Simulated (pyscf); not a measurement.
F–CH(F)–O–SiH₂–O–SiH₃ → O=C(F)–F + disiloxane (H₃Si–O–SiH₃) (elimination; singlet surface; C–H, O–Si broken, H–Si formed). Single points on ωB97X-D3(BJ)/def2-SVP structures (PySCF, gas phase). Energies in kcal/mol from the reactant's lowest minimum found.

| level | barrier | reaction energy |
|---|---|---|
| ωB97X-D3(BJ)/def2-TZVP | ___ | ___ |
| PBE/def2-TZVP | 56.9 | +35.2 |
| B3LYP-D3(BJ)/def2-TZVP | 67.0 | +40.4 |
| PBE0-D3(BJ)/def2-TZVP | 64.0 | +41.7 |
| M06-2X/def2-TZVP | ___ | +47.0 |
| HF/def2-TZVP | 83.0 | +38.8 |

Task: What belongs in the gaps?

Result: 
- ωB97X-D3(BJ)/def2-TZVP, barrier: 68.5
- ωB97X-D3(BJ)/def2-TZVP, reaction energy: +42.7
- M06-2X/def2-TZVP, barrier: 72.1

The functionals in the table span 15.3 kcal/mol in this barrier, from PBE to M06-2X. One saddle was located; it need not be the lowest between these sides.
